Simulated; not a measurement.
Input:

Input:
```yaml
crystal:
  periodic: [false, false, false]
  atoms:
    - {symbol: Cl, position_ang: [-0.00000000, -0.00000000, -1.00677069]}
    - {symbol: Cl, position_ang: [0.00000000, 0.00000000, 1.00677069]}
basis:
  gaussian:
    orbitals: def2-TZVP
hamiltonian:
  xc: {name: r2SCAN}
relax: {f_tol: 0.003, max_steps: 100}
```

Problem. Which total energy does the run end on?

Solution. -920.32808 Eh (r2SCAN/def2-TZVP). The basis has 74 functions.
